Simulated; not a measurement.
C₂H₄ClN (`N=CCCl`), relaxed with RKS PBE-D4/def2-SVP from a rough embedded geometry. The force threshold is 0.03 eV/Å; the program also tests the step.

Total charge 0; spin multiplicity 1.

Start:

```xyz
8

N    -1.053   -1.219   -0.119
C     0.003   -0.750    0.306
C     0.493    0.631   -0.011
Cl   -0.584    1.529   -0.977
H    -1.582   -0.554   -0.749
H     0.620   -1.385    0.977
H     1.499    0.565   -0.430
H     0.604    1.182    1.003
```

Problem. By how much does the energy fall, and how many steps does the optimiser take? (Best estimate.)

Solution. The program gave: 27.14 kJ/mol, in 5 steps.

Problem. Which bonds change most? (Best estimate.)

Solution. Computed: C3–Cl4 from 1.703 to 1.794 Å; C3–H8 from 1.159 to 1.110 Å; N1–C2 from 1.232 to 1.273 Å; C3–H7 from 1.092 to 1.110 Å.

Problem. Give the relaxed structure. (Estimate.)

Solution. The program gave:
```xyz
8

N    -1.100   -1.294   -0.128
C    -0.029   -0.756    0.300
C     0.507    0.637    0.043
Cl   -0.552    1.615   -1.025
H    -1.602   -0.605   -0.726
H     0.640   -1.355    0.962
H     1.510    0.577   -0.429
H     0.625    1.182    1.002
```
